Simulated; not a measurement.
For B4C (R-3m, No. 166; cell taken from a computed entry: an idealised ordering of B₁₂ icosahedra and C–C–C chains, whereas real boron carbide has mostly C–B–C chains and carbon in the icosahedra), LDA (PAW) gives:

```
Item                                  Value
----------------------------------  -------
high-frequency dielectric constant     8.21
polycrystal shear modulus           178 GPa
```

Question: What does r²SCAN (plane waves, PAW) give for the same quantities?

Answer: 
- high-frequency dielectric constant: 7.84 (falls by 4.5 %)
- Voigt–Reuss–Hill shear modulus: 189 GPa (rises by 6.2 %)

Changes are worked out from the printed values.

Unless a cell is named, each level is at its own relaxed cell (LDA 7.16, r²SCAN 7.37 Å³/atom).

Caveats: the relaxation kept the start's symmetry, but neither level finds an imaginary phonon at Γ, so the cell is no saddle point towards distortions within it. Other orderings of B and C can still lie lower. The program's density-functional and Hartree–Fock values are scalar-relativistic unless marked +SOC, with PAW data made under PBE.
